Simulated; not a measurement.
Input file:

```yaml
crystal:
  periodic: [false, false, false]
  atoms:
    - {symbol: S, position_ang: [0.082631, -0.393369, 1.616590]}
    - {symbol: P, position_ang: [-0.082243, 0.808148, -0.092960]}
    - {symbol: S, position_ang: [-0.005623, -0.405514, -1.604669]}
    - {symbol: H, position_ang: [0.077486, 0.580207, 2.477427]}
basis:
  gaussian: {orbitals: cc-pVDZ}
magnetization: {spin_polarized: true, initial_magnetization: 0}
hamiltonian: {xc: hf}
scf: {lower_state_search: light}
output: {orbitals: {seedname: orbitals}}
```

```sh
$ dft run in.yaml --threads 1 --pin off --events-out ev --progress --plain --max-ram 2393MiB
```

Output:

```
626 factors; integrals over basis functions are off by at most 9.4e-4 eV
mean field evaluation 1: about -30921.2844 eV, gradient 1.4e1 eV
mean field evaluation 2: about -30921.3220 eV, gradient 1.4e1 eV
mean field evaluation 4: about -30922.9126 eV, gradient 1.6e0 eV
mean field evaluation 8: about -30922.9584 eV, gradient 1.9e-1 eV
mean field evaluation 16: about -30922.9753 eV, gradient 6.6e-1 eV
mean field evaluation 32: about -30922.9426 eV, gradient 4.3e-1 eV
mean field evaluation 64: about -30922.7920 eV, gradient 1.0e0 eV
mean field evaluation 96: about -30922.1981 eV, gradient 1.0e1 eV
mean field -30922.98782104 eV, -1136.3988420693 hartree, gradient 2.5e-5 eV, S^2 0.238944; 3 other end points of the search recorded, 0 dependent functions left out
reference -30922.98782104 eV, -1136.3988420693 hartree; 24, 24 occupied and 35, 35 virtual orbitals, 626 factors
Total energy: -30922.98782104 eV, -1136.3988420693 hartree
```

Ran on 1 thread of Arm Neoverse V2, shared host: 2.6 s wall, 0.12 GiB peak host memory.
